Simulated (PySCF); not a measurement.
Species: oxalyl fluoride, C₂F₂O₂.
SMILES with atom numbers: `[O:1]=[C:2]([F:3])[C:4](=[O:5])[F:6]`

Computed with PySCF at CAM-B3LYP/def2-SVPD, non-relativistic, on one gas-phase PBE0-D3(BJ)/def2-SVP geometry that isn't relaxed in the solvent. The solvent is an IEF-PCM continuum (Bondi radii, 1.10 Å for H, scaled by 1.2). Only the electrostatic response of the medium enters.

Gas phase at CAM-B3LYP/def2-SVPD: HOMO -11.36 eV, LUMO -2.26 eV, dipole 0.00 D.

**Question.** What does the continuum do to the energy, the frontier levels and the dipole at CAM-B3LYP/def2-SVPD in benzene and chloroform?

**Answer.** 
```tsv
solvent	ε	E(solvent) − E(gas) (kJ/mol)	polarisation term (kJ/mol)	distortion of the solute (kJ/mol)	HOMO (eV)	LUMO (eV)	dipole (D)
benzene	2.271	-7.71	-8.05	0.34	-11.29	-2.13	0.00
chloroform	4.711	-12.62	-13.52	0.90	-11.25	-2.06	0.00
```

The polarisation term is half the interaction of the solute with the surface charges that it induces; the rest is the cost of distorting the solute's density. The sum is the electrostatic part of solvation alone. From benzene to chloroform the lowering changes by a factor 1.64, Onsager's factor (ε − 1)/(2ε + 1) by 1.55 and ε itself by 2.1. Charge and dipole vanish, so a point-dipole model would give no lowering at all.

**Question.** How does the static polarisability (CAM-B3LYP/def2-SVPD, frozen core, with the continuum's full static response) change?

**Answer.** 
```json
{"medium": "gas", "isotropic (au)": "31.1", "principal values (au)": "21.4, 31.5, 40.3", "⟨r²⟩ of the electrons (bohr²)": "466.6"}
{"medium": "benzene", "isotropic (au)": "34.1", "principal values (au)": "23.0, 34.2, 45.1", "⟨r²⟩ of the electrons (bohr²)": "467.0"}
{"medium": "chloroform", "isotropic (au)": "36.0", "principal values (au)": "24.2, 35.8, 48.0", "⟨r²⟩ of the electrons (bohr²)": "467.2"}
```

The isotropic value in chloroform is 1.16 times the gas-phase one; no cavity-field correction is applied. ⟨r²⟩ is taken about the centre of nuclear charge.

The run took 8.9 s of wall time on Arm Neoverse V2, one thread (shared host). This is the whole response run at CAM-B3LYP/def2-SVPD in chloroform, SCF included.

Conformer computed: `[O:1]=[C:2]([F:3])[C:4](=[O:5])[F:6]`: O1–C2–C4–O5 180°.
